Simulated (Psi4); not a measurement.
# triplet CF+ at 6 levels

We compute a comparison of 6 runs (U-revPBE/aug-cc-pVTZ, U-wB97M-V/aug-cc-pVTZ, U-wB97X/aug-cc-pVTZ, UB3LYP/aug-cc-pVTZ, UDSD-PBEP86/aug-cc-pVTZ, UM06-2X/aug-cc-pVTZ) of triplet CF+. 

The results are computed with Psi4 1.11.

3 further runs of the same task are left out: 1 that didn't finish, 2 set aside as unsound or not needed.

**1. The molecule**

CF+: 2 atoms, total charge +1, spin state triplet. SMILES of the parent species: `[C+]F`. The shape is that of a PBE0-D4/def2-TZVP optimisation. That shape belongs to the parent species and isn't relaxed for this state.

Bond lengths: C1–F2 1.153 Å.

**2. A single-point energy at U-revPBE/aug-cc-pVTZ (run 1)**

Contents of calc.inp:

```
memory 2200 MB

molecule molecule1 {
  1 3
  C      0.492270    -0.160830     0.253170
  F     -0.492270     0.160830    -0.253170
  units angstrom
  symmetry c1
  no_reorient
  no_com
}

set {
  basis                aug-cc-pVTZ
  reference            uks
  puream               true
  e_convergence        1e-09
  d_convergence        1e-08
  scf_type             pk
  dft_radial_points    99
  dft_spherical_points 590
  maxiter              100
}

result, w = energy("revpbe", return_wfn=True)
print_variables()
```

The run is started by

```console
$ psi4 -i calc.inp -o calc.out -n 1
```

calc.out:

```text
[...]
  Running in c1 symmetry.
[...]
  Nuclear repulsion =   24.785948803402469
[...]
  Multiplicity = 3
[...]
  Nalpha       = 8
  Nbeta        = 6
[...]
    Number of basis functions: 92
[...]
   @UKS iter   1:  -137.27249149692062    3.69100e-01   1.32113e-03 DIIS/ADIIS
[...]
   @UKS iter  10:  -137.28428100545580   -2.04636e-12   4.60973e-09 DIIS
[...]
   @S^2 Observed:                2.007636453E+00
[...]
    Orbital Energies [Eh]
    ---------------------
    Alpha Occupied:
       1A    -24.791411     2A    -10.514447     3A     -1.677660
       4A     -1.024797     5A     -0.897370     6A     -0.897175
       7A     -0.830131     8A     -0.551980
    Alpha Virtual:
       9A     -0.536988    10A     -0.220490    11A     -0.169930
      12A     -0.143474    13A     -0.141047    14A     -0.088320
      15A     -0.049392    16A     -0.047529    17A     -0.037286
      18A     -0.036843    19A     -0.031026    20A      0.052146
      21A      0.055014    22A      0.057802    23A      0.122290
      24A      0.147058    25A      0.150034    26A      0.151170
[...]
  @UKS Final Energy:  -137.28428100545580
   => Energetics <=
    Nuclear Repulsion Energy =             24.7859488034024693
    One-Electron Energy =                -232.1557397916989771
    Two-Electron Energy =                  85.5248188898797537
    DFT Exchange-Correlation Energy =     -15.4393089070390630
    Empirical Dispersion Energy =           0.0000000000000000
    VV10 Nonlocal Energy =                  0.0000000000000000
    Total Energy =                       -137.2842810054557958
[...]
 Multipole Moments:
 ------------------------------------------------------------------------------------
     Multipole            Electronic (a.u.)      Nuclear  (a.u.)        Total (a.u.)
 ------------------------------------------------------------------------------------
 L = 1.  Multiply by 2.5417464519 to convert [e a0] to [Debye]
 Dipole X            :          3.3343378           -2.7907664            0.5435713
 Dipole Y            :         -1.0893647            0.9117740           -0.1775907
 Dipole Z            :          1.7148197           -1.4352659            0.2795538
 Magnitude           :                                                    0.6365207
[...]
```

Run time: 18 s. Hardware: 1 thread of Intel Xeon at 2.50GHz (Skylake/Cascade Lake), shared host; peak memory 0.65 GiB.

**3. A single-point energy at U-wB97M-V/aug-cc-pVTZ (run 2)**

Contents of cf.xyz:

```xyz
2
CF
C      0.492270    -0.160830     0.253170
F     -0.492270     0.160830    -0.253170
```

Contents of cf_ase.py:

```python
import numpy as np
from ase.calculators.psi4 import Psi4
from ase.io import read

a = read('cf.xyz')
calc = Psi4(atoms=a, method='wb97m-v', basis='aug-cc-pVTZ', memory='2200MB', num_threads=1, charge=1, multiplicity=3, label='calc', reference='uks')
calc.psi4.set_options({'puream': True, 'e_convergence': 1e-09, 'd_convergence': 1e-08, 'scf_type': 'pk', 'dft_radial_points': 99, 'dft_spherical_points': 590, 'maxiter': 100})
a.calc = calc

print(f'energy: {a.get_potential_energy():.6f} eV')
```

The run is started by

```console
$ python cf_ase.py
```

calc.dat:

```text
[...]
  Running in c1 symmetry.
[...]
  Nuclear repulsion =   24.785948803402466
[...]
  Multiplicity = 3
[...]
  Nalpha       = 8
  Nbeta        = 6
[...]
    Number of basis functions: 92
[...]
   @UKS iter   1:  -137.23933352428065    1.97237e-01   2.67310e-03 DIIS/ADIIS
[...]
   @UKS iter  11:  -137.28214122876651   -2.23679e-11   5.61855e-09 DIIS
[...]
   @S^2 Observed:                2.005939033E+00
[...]
    Orbital Energies [Eh]
    ---------------------
    Alpha Occupied:
       1A    -25.421962     2A    -10.968315     3A     -1.911879
       4A     -1.211590     5A     -1.082963     6A     -1.062867
       7A     -0.989480     8A     -0.701864
    Alpha Virtual:
       9A     -0.389773    10A     -0.150256    11A     -0.117241
      12A     -0.102764    13A     -0.102453    14A     -0.025526
      15A      0.009589    16A      0.010646    17A      0.021786
      18A      0.022158    19A      0.024882    20A      0.114294
      21A      0.114585    22A      0.120737    23A      0.205116
      24A      0.217154    25A      0.219165    26A      0.231837
[...]
  @UKS Final Energy:  -137.28214122876651
   => Energetics <=
    Nuclear Repulsion Energy =             24.7859488034024658
    One-Electron Energy =                -232.1586577088533829
    Two-Electron Energy =                  81.3815938609912735
    DFT Exchange-Correlation Energy =     -11.3513387556003096
    Empirical Dispersion Energy =           0.0000000000000000
    VV10 Nonlocal Energy =                  0.0603125712934627
    Total Energy =                       -137.2821412287665055
[...]
 Multipole Moments:
 ------------------------------------------------------------------------------------
     Multipole            Electronic (a.u.)      Nuclear  (a.u.)        Total (a.u.)
 ------------------------------------------------------------------------------------
 L = 1.  Multiply by 2.5417464519 to convert [e a0] to [Debye]
 Dipole X            :          0.4466329            0.3595424            0.8061753
 Dipole Y            :         -0.1459199           -0.1174664           -0.2633863
 Dipole Z            :          0.2296993            0.1849094            0.4146087
 Magnitude           :                                                    0.9440293
[...]
```

The script printed:

```text
energy: -3735.637339 eV
```

Run time: 46 s. Hardware: 1 thread of Intel Xeon at 2.50GHz (Skylake/Cascade Lake), shared host; peak memory 1.2 GiB.

Runs 3 to 5 aren't shown in full; the table further down has their settings and results.

**4. Energy and gradient at UM06-2X/aug-cc-pVTZ (run 6)**

Contents of cf.in:

```
memory 2.2 GB

molecule {
  1 3
  C
  F 1 r2

  r2 = 1.152894
  symmetry c1
}

set reference uks
set puream true
set e_convergence 1e-09
set d_convergence 1e-08
set scf_type pk
set dft_radial_points 99
set dft_spherical_points 590
set maxiter 100

E, wfn = gradient("m06-2x/aug-cc-pVTZ", return_wfn=True)
oeprop(wfn, "QUADRUPOLE", "MULLIKEN_CHARGES", "DIPOLE")
print_variables()
```

The run is started by

```console
$ psi4 -i cf.in -o cf.out -n 1
```

cf.out:

```text
[...]
  Running in c1 symmetry.
[...]
  Nuclear repulsion =   24.785946822674067
[...]
  Multiplicity = 3
[...]
  Nalpha       = 8
  Nbeta        = 6
[...]
    Number of basis functions: 92
[...]
   @UKS iter   1:  -137.23124665537802    2.66480e-01   2.71034e-03 ADIIS/DIIS
[...]
   @UKS iter  13:  -137.27328443527222   -1.42109e-12   4.02863e-09 DIIS
[...]
   @S^2 Observed:                2.007216808E+00
[...]
  @UKS Final Energy:  -137.27328443527222
   => Energetics <=
    Nuclear Repulsion Energy =             24.7859468226740667
    One-Electron Energy =                -232.1732063800189962
    Two-Electron Energy =                  77.4958287541364257
    DFT Exchange-Correlation Energy =      -7.3818536320637165
    Empirical Dispersion Energy =           0.0000000000000000
    VV10 Nonlocal Energy =                  0.0000000000000000
    Total Energy =                       -137.2732844352722168
[...]
  -Total Gradient:
     Atom            X                  Y                   Z
    ------   -----------------  -----------------  -----------------
       1       -0.000000000000     0.000000000000     0.096360219470
       2        0.000000000000    -0.000000000000    -0.096371251579
[...]
 Multipole Moments:
 ------------------------------------------------------------------------------------
     Multipole            Electronic (a.u.)      Nuclear  (a.u.)        Total (a.u.)
 ------------------------------------------------------------------------------------
 L = 1.  Multiply by 2.5417464519 to convert [e a0] to [Debye]
 Dipole X            :         -0.0000000            0.0000000           -0.0000000
 Dipole Y            :         -0.0000000            0.0000000           -0.0000000
 Dipole Z            :         -0.5655810           -0.4210233           -0.9866043
 Magnitude           :                                                    0.9866043
 L = 2.  Multiply by 1.3450342976 to convert [e a0^2] to [Debye ang]
 Quadrupole XX       :         -5.4128883            0.0000000           -5.4128883
 Quadrupole XY       :         -0.0269074            0.0000000           -0.0269074
[...]
```

Run time: 52 s. Hardware: 1 thread of Intel Xeon at 2.50GHz (Skylake/Cascade Lake), shared host; peak memory 1.1 GiB.

**5. The series**

```tsv
run	level	frozen core orbitals	fitting correlation	energy (Eh)	HOMO energy (eV)	⟨S²⟩	wall time
1	U-revPBE/aug-cc-pVTZ	0	–	-137.284281	-15.02	2.008	18 s
2	U-wB97M-V/aug-cc-pVTZ	0	–	-137.282141	-19.10	2.006	46 s
3	U-wB97X/aug-cc-pVTZ	0	–	-137.286306	-19.38	2.008	23 s
4	UB3LYP/aug-cc-pVTZ	0	–	-137.317412	-16.63	2.005	20 s
5	UDSD-PBEP86/aug-cc-pVTZ (density fitting for correlation)	2	density fitting	-137.131210	-20.36	2.009	17 s
6	UM06-2X/aug-cc-pVTZ	0	–	-137.273284	-18.49	2.007	52 s
```

**6. Summary of results**

```
                                 quantity          value
                      run 6: total energy  -137.27328 Eh
run 6: HOMO energy (highest over α and β)      -18.49 eV
                              run 6: ⟨S²⟩          2.007
          run 6: largest force on an atom     4.956 eV/Å
```

**Reading.** Totals of different functionals can't be ranked against each other. All runs together took 3 min, the longest 52 s.
